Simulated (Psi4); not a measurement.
**C3H8S2 (methyl ethyl disulfide) at TPSS/cc-pVDZ**

Aim: the vertical singlet–triplet gap of C3H8S2 (methyl ethyl disulfide) at TPSS/cc-pVDZ, from 2 runs. 

The calculation is run with Psi4 1.11.

1 further run of the same task is left out (set aside as unsound or not needed).

## 1. The molecule

C3H8S2 has 13 atoms, charge 0, and is taken as a singlet. SMILES: `CCSSC`. Geometry: relaxed at PBE0-D4/def2-TZVP. This is one conformer, not always the lowest.

Bond lengths: C1–C2 1.512 Å, C2–S3 1.816 Å, S3–S4 2.028 Å, S4–C5 1.805 Å, C1–H6 1.092 Å, C1–H7 1.092 Å, C1–H8 1.094 Å, C2–H9 1.095 Å, C2–H10 1.092 Å, C5–H11 1.093 Å, C5–H12 1.089 Å, C5–H13 1.090 Å. Some angles: C1–C2–S3 114.1°, C2–S3–S4 103.8°, S3–S4–C5 103.2°, C1–C2–H9 111.5°, C1–C2–H10 111.8°, S3–C2–H9 103.3°, S3–C2–H10 108.6°, C2–C1–H6 110.5°, C2–C1–H7 111.0°, C2–C1–H8 110.5°.

## 2. Energy and gradient at TPSS/cc-pVDZ

The input, run.py:

```python
import psi4

psi4.set_memory('1600 MB')
psi4.set_num_threads(1)
psi4.core.set_output_file('run.log', False)

molecule = psi4.geometry("""
0 1
C     -1.42598733    -2.10024161     3.01600289
C      0.90064347    -1.94528407     1.36513815
S      0.24528645    -2.10288723    -1.99970819
S     -1.76387036     1.08659252    -2.69248178
C      0.65762469     3.42229401    -3.25656503
H     -2.71043418    -0.53894989     2.60404260
H     -2.44001437    -3.86845835     2.69947377
H     -0.90517881    -1.99177134     5.01287649
H      2.16127977    -3.55589765     1.67921063
H      1.99403901    -0.23564885     1.74232749
H     -0.32711159     5.16783403    -3.75280711
H      1.86364790     2.84762830    -4.82239210
H      1.78862578     3.74902766    -1.56696090
units au
symmetry c1
""")

options = {'basis': 'cc-pVDZ', 'puream': True, 'e_convergence': 1e-09, 'd_convergence': 1e-08, 'scf_type': 'pk', 'dft_radial_points': 99, 'dft_spherical_points': 590}
psi4.set_options(options)

energy_value, wavefunction = psi4.gradient('tpss', molecule=molecule, return_wfn=True)
psi4.oeprop(wavefunction, 'MAYER_INDICES', 'MULLIKEN_CHARGES', 'LOWDIN_CHARGES', title='TPSS')
print('gradient / Eh bohr^-1')
print(energy_value.np.round(6))
print(f'energy = {wavefunction.energy():.10f} Eh')
```

Run with:

```console
$ python run.py
```

run.log, shortened:

```text
[...]
  Running in c1 symmetry.
[...]
  Nuclear repulsion =  299.650438285606810
[...]
  Multiplicity = 1
[...]
  Nalpha       = 29
  Nbeta        = 29
[...]
    Number of basis functions: 118
[...]
   @RKS iter   1:  -915.07165658443307    4.45660e-02   8.33308e-03 DIIS/ADIIS
[...]
   @RKS iter  13:  -915.59777723040827   -4.88853e-12   2.86621e-09 DIIS
[...]
  @RKS Final Energy:  -915.59777723040827
   => Energetics <=
    Nuclear Repulsion Energy =            299.6504382856068105
    One-Electron Energy =               -1855.1185325355597797
    Two-Electron Energy =                 710.6585894984251581
    DFT Exchange-Correlation Energy =     -70.7882724788803444
    Empirical Dispersion Energy =           0.0000000000000000
    VV10 Nonlocal Energy =                  0.0000000000000000
    Total Energy =                       -915.5977772304082691
[...]
 Multipole Moments:
 ------------------------------------------------------------------------------------
     Multipole            Electronic (a.u.)      Nuclear  (a.u.)        Total (a.u.)
 ------------------------------------------------------------------------------------
 L = 1.  Multiply by 2.5417464519 to convert [e a0] to [Debye]
 Dipole X            :         -1.8914958            2.3703750            0.4788792
 Dipole Y            :         -1.7736219            2.1869401            0.4133182
 Dipole Z            :         -6.1365401            6.6360677            0.4995276
 Magnitude           :                                                    0.8060304
[...]
  -Total Gradient:
     Atom            X                  Y                   Z
    ------   -----------------  -----------------  -----------------
       1        0.000837351298     0.000535852631    -0.001195037114
       2       -0.000945926405    -0.000335669009    -0.006653083162
       3       -0.008363111694     0.018310304032     0.011069023420
       4        0.021054073398    -0.007833292760     0.001945965136
       5       -0.004398242757    -0.004219415331     0.001187129974
       6        0.005223048516    -0.006450294907     0.001579064508
       7        0.004130230530     0.007173538482     0.001149853043
       8       -0.002158201659    -0.000508841936    -0.008089912371
       9       -0.004892271349     0.006175617672    -0.000781642330
      10       -0.004645890414    -0.006831923303    -0.001689270708
      11        0.004167132209    -0.006669872405     0.001913272246
      12       -0.005138630221     0.002246892794     0.006582546212
[...]
  Mulliken Charges: (a.u.)
   Center  Symbol    Alpha    Beta     Spin     Total
       1     C     3.00829  3.00829  0.00000 -0.01658
       2     C     3.06863  3.06863  0.00000 -0.13726
       3     S     8.03536  8.03536  0.00000 -0.07072
       4     S     8.04152  8.04152  0.00000 -0.08303
       5     C     3.05750  3.05750  0.00000 -0.11501
       6     H     0.47756  0.47756  0.00000  0.04487
       7     H     0.48148  0.48148  0.00000  0.03703
       8     H     0.48601  0.48601  0.00000  0.02798
       9     H     0.47046  0.47046  0.00000  0.05908
      10     H     0.47218  0.47218  0.00000  0.05564
      11     H     0.46815  0.46815  0.00000  0.06369
[...]
```

The script printed:

```text
gradient / Eh bohr^-1
[[ 0.000837  0.000536 -0.001195]
 [-0.000946 -0.000336 -0.006653]
 [-0.008363  0.01831   0.011069]
 [ 0.021054 -0.007833  0.001946]
 [-0.004398 -0.004219  0.001187]
 [ 0.005223 -0.00645   0.001579]
 [ 0.00413   0.007174  0.00115 ]
 [-0.002158 -0.000509 -0.00809 ]
 [-0.004892  0.006176 -0.000782]
 [-0.004646 -0.006832 -0.001689]
 [ 0.004167 -0.00667   0.001913]
 [-0.005139  0.002247  0.006583]
 [-0.004865 -0.00157  -0.007035]]
energy = -915.5977772304 Eh
```

It took 2.6 min on 1 thread of Intel Xeon Platinum 8488C (Sapphire Rapids), shared host; peak memory 0.85 GiB.

## 3. The triplet: the energy at UTPSS/cc-pVDZ

The input, input.inp:

```
memory 1600 MB

molecule geom {
  0 3
  C     -0.754600    -1.111400     1.596000
  C      0.476600    -1.029400     0.722400
  S      0.129800    -1.112800    -1.058200
  S     -0.933400     0.575000    -1.424800
  C      0.348000     1.811000    -1.723300
  H     -1.434300    -0.285200     1.378000
  H     -1.291200    -2.047100     1.428500
  H     -0.479000    -1.054000     2.652700
  H      1.143700    -1.881700     0.888600
  H      1.055200    -0.124700     0.922000
  H     -0.173100     2.734700    -1.985900
  H      0.986200     1.506900    -2.551900
  H      0.946500     1.983900    -0.829200
  units angstrom
  symmetry c1
  no_reorient
  no_com
}

set {
  basis                cc-pVDZ
  reference            uks
  puream               true
  e_convergence        1e-09
  d_convergence        1e-08
  scf_type             pk
  dft_radial_points    99
  dft_spherical_points 590
  maxiter              200
}

result, w = energy("tpss", return_wfn=True)
oeprop(w, "QUADRUPOLE", "DIPOLE", "LOWDIN_CHARGES", title="TPSS")
print_variables()
```

Run with:

```console
$ psi4 input.inp input.out -n 1
```

input.out, shortened:

```text
[...]
  Running in c1 symmetry.
[...]
  Nuclear repulsion =  299.650437936266201
[...]
  Multiplicity = 3
[...]
  Nalpha       = 30
  Nbeta        = 28
[...]
    Number of basis functions: 118
[...]
   @UKS iter   1:  -914.90022857829217    2.15994e-01   8.37228e-03 DIIS/ADIIS
[...]
   @UKS iter  19:  -915.43980031450383   -1.81899e-12   5.35142e-09 DIIS
[...]
   @S^2 Observed:                2.004856085E+00
[...]
  @UKS Final Energy:  -915.43980031450383
   => Energetics <=
    Nuclear Repulsion Energy =            299.6504379362662007
    One-Electron Energy =               -1855.0809253702523165
    Two-Electron Energy =                 710.7955860557658525
    DFT Exchange-Correlation Energy =     -70.8048989362834646
    Empirical Dispersion Energy =           0.0000000000000000
    VV10 Nonlocal Energy =                  0.0000000000000000
    Total Energy =                       -915.4398003145038274
[...]
 Multipole Moments:
 ------------------------------------------------------------------------------------
     Multipole            Electronic (a.u.)      Nuclear  (a.u.)        Total (a.u.)
 ------------------------------------------------------------------------------------
 L = 1.  Multiply by 2.5417464519 to convert [e a0] to [Debye]
 Dipole X            :         22.6293590          -22.0788042            0.5505548
 Dipole Y            :         18.8965374          -18.4263415            0.4701959
 Dipole Z            :         65.3676038          -64.7318125            0.6357913
 Magnitude           :                                                    0.9635483
 L = 2.  Multiply by 1.3450342976 to convert [e a0^2] to [Debye ang]
 Quadrupole XX       :       -135.7196050           99.9510402          -35.7685648
 Quadrupole XY       :          4.5033690           -3.0879816            1.4153873
[...]
```

It took 3.5 min on 1 thread of Intel Xeon Platinum 8488C (Sapphire Rapids), shared host; peak memory 0.83 GiB.

## 4. What came out

At TPSS/cc-pVDZ:

| quantity | value |
| --- | --- |
| singlet: total energy | -915.59778 Eh |
| singlet: dipole moment | 2.05 D |
| singlet: HOMO energy | -5.49 eV |
| singlet: LUMO energy | -0.69 eV |
| singlet: HOMO–LUMO gap | 4.79 eV |
| singlet: largest force on an atom | 1.181 eV/Å |
| triplet: total energy | -915.43980 Eh |
| triplet: dipole moment | 2.45 D |
| triplet: HOMO energy (highest over α and β) | -1.18 eV |
| triplet: ⟨S²⟩ | 2.005 |
| vertical energy of the triplet above the singlet | 4.299 eV |

What this shows: At this shape the triplet lies 4.30 eV (415 kJ/mol) above the singlet. The largest force (singlet) is 1.18 eV/Å: the shape isn't a stationary point for this species at this level.
